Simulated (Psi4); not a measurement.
Psi4 was given this input:
```
memory 2 GB

molecule {
1 3
  Si    0.30534902    0.30108305    0.30322167
  Cl   -0.85134863   -0.87589088    1.47732074
  Cl    1.47133362   -0.85554212   -0.88186222
  Cl   -0.87144888    1.48348225   -0.84517049
}

set basis 6-31g**
set reference uks

energy('r2scan')
print_variables()
```

Problem. What does this run give for the nuclear repulsion energy, <S^2>, number of basis functions, total energy?

Solution. 
| Quantity | Result |
|---|---|
| nuclear repulsion energy | 325.1371 Eh |
| <S^2> | 2.004 |
| number of basis functions | 76 |
| total energy | -1669.596200 Ha |

These values belong to the state on which the SCF converged, which isn't shown to be the lowest.
